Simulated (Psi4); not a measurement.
# HF/STO-3G run of C3H8S (1-propanethiol)

Aim: the energy change on altering one bond length of C3H8S (1-propanethiol) at HF/STO-3G, from 2 runs. 

Program for the calculation: Psi4 1.11.

**1. Starting point**

C3H8S: 12 atoms, total charge 0, spin state singlet. SMILES: `CCCS`. The shape is that of a PBE0-D4/def2-TZVP optimisation.

Bond lengths: C1–C2 1.517 Å, C2–C3 1.519 Å, C3–S4 1.814 Å, C1–H5 1.094 Å, C1–H6 1.092 Å, C1–H7 1.092 Å, C2–H8 1.097 Å, C2–H9 1.094 Å, C3–H10 1.092 Å, C3–H11 1.093 Å, S4–H12 1.342 Å. Some angles: C1–C2–C3 113.9°, C2–C3–S4 115.3°, C1–C2–H8 109.5°, C1–C2–H9 109.9°, C3–C2–H8 107.6°, C3–C2–H9 109.0°, C2–C1–H5 111.2°, C2–C1–H6 111.2°, C2–C1–H7 111.1°, C2–C3–H10 110.3°.

**2. Energy and forces at HF/STO-3G**

calc.in reads:

```
memory 1600 MB

molecule system {
  0 1
  C     -1.283300    -0.379200    -0.272800
  C      0.045200    -0.724800     0.373600
  C      1.180600     0.206600    -0.015700
  S      1.010700     1.918500     0.559900
  H     -1.199600    -0.359800    -1.363700
  H     -1.640700     0.599300     0.056300
  H     -2.049500    -1.112000    -0.012100
  H      0.337600    -1.742000     0.086700
  H     -0.058900    -0.723300     1.462800
  H      2.117600    -0.129200     0.434600
  H      1.332400     0.212800    -1.097800
  H      0.025600     2.287900    -0.272500
  symmetry c1
  no_reorient
  no_com
}

set globals {
  basis STO-3G
  reference rhf
  puream true
  e_convergence 1e-09
  d_convergence 1e-08
  scf_type pk
}

energy_value, wavefunction = gradient('hf', return_wfn=True)
oeprop(wavefunction, 'WIBERG_LOWDIN_INDICES', 'QUADRUPOLE', 'MAYER_INDICES')
print_variables()
```

Started as:

```console
psi4 -n 1 calc.in calc.out
```

calc.out, cut to the lines that bear on the results:

```text
[...]
  Running in c1 symmetry.
[...]
  Nuclear repulsion =  167.166507708797212
[...]
  Multiplicity = 1
[...]
  Nalpha       = 21
  Nbeta        = 21
[...]
   @RHF iter   1:  -510.01485308601821   -3.36621e+00   6.54680e-03 DIIS/ADIIS
[...]
   @RHF iter   9:  -510.05314772865040   -6.13909e-12   1.68797e-08 DIIS
[...]
  @RHF Final Energy:  -510.05314772865114
[...]
```

Wall time 2.5 s (1 thread of Intel Xeon Platinum 8259CL at 2.50GHz (Skylake/Cascade Lake), shared host); peak memory 0.18 GiB.

**3. The distorted shape at the same level**

c3h8s.py reads:

```python
import psi4

psi4.set_memory('1600 MB')
psi4.set_num_threads(1)
psi4.core.set_output_file('c3h8s.out', False)

m = psi4.geometry("""
0 1
C     -1.325149    -0.388900     0.272633
C      0.003351    -0.734500     0.919033
C      1.138751     0.196900     0.529733
S      0.968851     1.908800     1.105333
H     -1.199600    -0.359800    -1.363700
H     -1.682549     0.589600     0.601733
H     -2.091349    -1.121700     0.533333
H      0.295751    -1.751700     0.632133
H     -0.100749    -0.733000     2.008233
H      2.075751    -0.138900     0.980033
H      1.290551     0.203100    -0.552367
H     -0.016249     2.278200     0.272933
symmetry c1
""")

psi4.set_options({
    'basis': 'STO-3G',
    'puream': True,
    'e_convergence': 1e-09,
    'd_convergence': 1e-08,
    'scf_type': 'pk',
})

E, wfn = psi4.gradient("scf", molecule=m, return_wfn=True)
print('gradient / Eh bohr^-1')
print(E.np.round(6))
print(f'energy = {wfn.energy():.10f} Eh')
for k, v in sorted(psi4.core.scalar_variables().items()):
    print(f'{k:45s} {v:18.10f}')
```

Started as:

```console
python c3h8s.py
```

c3h8s.out, cut to the lines that bear on the results:

```text
[...]
  Running in c1 symmetry.
[...]
  Nuclear repulsion =  165.495092088764380
[...]
  Multiplicity = 1
[...]
  Nalpha       = 21
  Nbeta        = 21
[...]
    Number of basis functions: 32
[...]
   @RHF iter   1:  -509.88724577448050   -3.47801e+00   6.78591e-03 ADIIS/DIIS
[...]
   @RHF iter   9:  -509.92839305233190   -2.72280e-11   3.03906e-08 DIIS
[...]
  @RHF Final Energy:  -509.92839305233383
[...]
  -Total Gradient:
     Atom            X                  Y                   Z
    ------   -----------------  -----------------  -----------------
       1        0.007991993075    -0.006474140192     0.144009399202
       2       -0.008017548383     0.024978805096    -0.003343269898
       3       -0.022677037965    -0.029124483887     0.004089476088
[... 8 lines of this table left out ...]
      12       -0.006731696264     0.004742562996    -0.003943784371
[...]
```

The script printed:

```text
gradient / Eh bohr^-1
[[ 7.99200e-03 -6.47400e-03  1.44009e-01]
 [-8.01800e-03  2.49790e-02 -3.34300e-03]
 [-2.26770e-02 -2.91240e-02  4.08900e-03]
 [ 5.83700e-03 -1.56500e-03  3.62600e-03]
 [ 1.26250e-02  2.46100e-03 -1.61272e-01]
 [-1.58800e-03  3.00000e-05  8.61600e-03]
 [-1.75500e-03  1.24200e-03  7.71600e-03]
 [ 3.65600e-03 -4.73900e-03 -2.42200e-03]
 [ 2.79600e-03 -5.68000e-04  3.78700e-03]
 [ 5.27900e-03  4.26900e-03  2.50600e-03]
 [ 2.58500e-03  4.74700e-03 -3.36800e-03]
 [-6.73200e-03  4.74300e-03 -3.94400e-03]]
energy = -509.9283930523 Eh
CURRENT ENERGY                                   -509.9283930523
CURRENT REFERENCE ENERGY                         -509.9283930523
DD SOLVATION ENERGY                                 0.0000000000
HF KINETIC ENERGY                                 504.3225230650
HF POTENTIAL ENERGY                             -1014.2509161173
HF TOTAL ENERGY                                  -509.9283930523
HF VIRIAL RATIO                                     2.0111156447
NUCLEAR REPULSION ENERGY                          165.4950920888
ONE-ELECTRON ENERGY                             -1033.1033692993
PCM POLARIZATION ENERGY                             0.0000000000
PE ENERGY                                           0.0000000000
SCF ITERATION ENERGY                             -509.9283930523
SCF ITERATIONS                                     10.0000000000
SCF TOTAL ENERGY                                 -509.9283930523
TWO-ELECTRON ENERGY                               357.6798841582
```

It took 2.6 s on 1 thread of Intel Xeon Platinum 8259CL at 2.50GHz (Skylake/Cascade Lake), shared host; peak memory 0.18 GiB.

**4. Summary of results**

At HF/STO-3G:

| quantity | value |
| --- | --- |
| first shape: total energy | -510.05315 Eh |
| first shape: dipole moment | 1.05 D |
| first shape: HOMO energy | -6.96 eV |
| first shape: LUMO energy | 12.43 eV |
| first shape: HOMO–LUMO gap | 19.40 eV |
| first shape: largest force on an atom | 1.854 eV/Å |
| distorted shape: total energy | -509.92839 Eh |
| distorted shape: dipole moment | 0.85 D |
| distorted shape: HOMO energy | -6.99 eV |
| distorted shape: LUMO energy | 8.88 eV |
| distorted shape: HOMO–LUMO gap | 15.87 eV |
| distorted shape: largest force on an atom | 8.319 eV/Å |
| energy change with the C1–H5 bond stretched from 1.094 to 1.641 Å | 3.395 eV |

What this shows: One bond (distorted shape) is far stretched, which a spin-restricted single reference describes badly; a broken-symmetry solution may lie lower. With the C1–H5 bond stretched from 1.094 to 1.641 Å the energy rises by 3.39 eV (78 kcal/mol). The first shape isn't relaxed at this level, so the change isn't measured from a minimum. A restricted reference can't describe the breaking bond well at this length. The largest force (first shape) is 1.85 eV/Å: the shape isn't a stationary point for this species at this level.
